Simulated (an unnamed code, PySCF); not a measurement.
Gas-phase reaction (SMILES): CC(F)(F)F [1,1,1-trifluoroethane] → [CH3] (CH3) + F[C](F)F; the C-C bond at the site shown breaks (other sites are not compared here).

Structures are relaxed separately at B3LYP-D3(BJ)/def2-TZVP in the unnamed code. Cores are frozen in the correlated levels unless marked. Open shells are spin-unrestricted. No spin-orbit coupling. Non-relativistic. Basis-set limits of correlation are two-point, X^-3; Hartree-Fock from the larger set. The bracket is a focal-point correction in the basis named. Thermal terms are rigid-rotor harmonic-oscillator values from B3LYP-D3(BJ) frequencies (PySCF) at 298.15 K and 1 atm. 1 Eh = 627.5095 kcal/mol. Electronic entropy comes from spin alone.

```csv
species,"E, RI-MP2/CBS(aug-cc-pVTZ,aug-cc-pVQZ)+[CCSD(T)-MP2]/aug-cc-pVTZ (unnamed code) (Eh)","E, r2SCAN-D4/def2-TZVPD (unnamed code + dftd4) (Eh)",H - E (Eh),G - E (Eh)
CC(F)(F)F,-377.29826,-377.56928,0.05787,0.02533
[CH3] (CH3),-39.78163,-39.82813,0.03371,0.01164
F[C](F)F,-337.34354,-337.58293,0.01637,-0.01369
```

Q: Work out ΔE and ΔH, ΔG, ΔS and the equilibrium constant at 298.15 K at the first level, then ΔH at the second.

A: 
1. ΔE = [(-39.78163) + (-337.34354)] - [(-377.29826)] = 0.17309 Eh = 108.6 kcal/mol at RI-MP2/CBS(aug-cc-pVTZ,aug-cc-pVQZ)+[CCSD(T)-MP2]/aug-cc-pVTZ.
2. The terms H - E add up to -0.00779 Eh, so ΔH = (0.17309 + (-0.00779))×627.5095 = 103.7 kcal/mol.
3. The terms G - E add up to -0.02738 Eh, so ΔG = 91.4 kcal/mol, and ΔS = (-0.00779 - (-0.02738))×627509.5/298.15 = 41.2 cal/(mol K).
4. log10 K = -ΔG/(RT ln 10) = -67.0, with RT ln 10 = 1.3642 kcal/mol.
5. With ΔH and ΔS taken as constant, ΔG changes sign near ΔH/ΔS = 2520 K, a rough figure that leaves out heat capacities.
6. At r2SCAN-D4/def2-TZVPD the same steps give ΔE = 99.3 and ΔH = 94.4 kcal/mol, a shift of -9.3 from the first level.
7. Tabulated enthalpies of formation (CC(F)(F)F -178.0 kcal/mol, CRC Handbook; [CH3] (CH3) 35.0 kcal/mol, ATcT 1.112; F[C](F)F -111.9 kcal/mol, ATcT 1.112) give ΔH = 101.1, so the errors are +2.6 and -6.7 kcal/mol; the tables hold anharmonic motion, scalar relativity, spin-orbit effects, which both levels lack, and core correlation, which the frozen-core level lacks. G2/97 and CRC values are older and not checked against later work.
